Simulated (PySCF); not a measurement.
**Functional benchmark on one molecule**

Molecule: `CCC[N+](=O)[O-]`, C3H7NO2.

Atoms are numbered as in `[CH3:1][CH2:2][CH2:3][N+:4](=[O:5])[O-:6]`. Each H is labelled by its parent atom.

Geometry PBE0-D3(BJ)/def2-SVP throughout; GIAO in PySCF, gas phase, one conformer, non-relativistic; equivalent atoms averaged; basis pcSseg-1.

Reference values (measured; solution, not stated per compound (mostly CDCl3 or CCl4); Pretsch, Buehlmann, Badertscher, Structure Determination of Organic Compounds, 4th ed. (2009)): δ(C3) = 77.4 ppm, δ(C2) = 21.2 ppm, δ(C1) = 10.8 ppm, δ(H(C3)) = 4.28 ppm, δ(H(C2)) = 2.01 ppm, δ(H(C1)) = 1.03 ppm. Computed shifts are taken against TMS, calculated as an isolated molecule at each level.

**Question.** How do the functionals HF, LDA, PBE, BLYP, BP86, OPBE perform against the reference? Times are CPU seconds on 1 thread of an AMD EPYC 7R43 64-Core, shared host.

**Answer.** 
```
functional          kind    C3    C2    C1  H(C3)  H(C2)  H(C1)  mean abs. error C  mean abs. error H  core-s
        HF  Hartree–Fock  73.4  19.1  12.2   3.96   1.84   1.06                2.5               0.17       7
       LDA           LDA  80.9  22.4  10.7   4.14   1.85   0.94                1.6               0.13      22
       PBE           GGA  77.8  23.4  12.5   4.05   1.83   0.96                1.4               0.16      26
      BLYP           GGA  79.1  24.6  13.3   4.04   1.84   0.99                2.5               0.15      25
      BP86           GGA  78.1  23.5  12.7   4.06   1.82   0.98                1.6               0.15      25
      OPBE           GGA  73.5  22.6  12.7   4.01   1.83   0.95                2.4               0.18      25
```

For $^{13}$C the closest is PBE (1.4 ppm, with LDA, BP86 practically level) and the furthest BLYP (2.5 ppm).

For $^{1}$H the closest is LDA (0.13 ppm, with BLYP, BP86, PBE practically level) and the furthest OPBE (0.18 ppm). One molecule is a small sample, and vibrational and solvent effects are absent from the calculation.
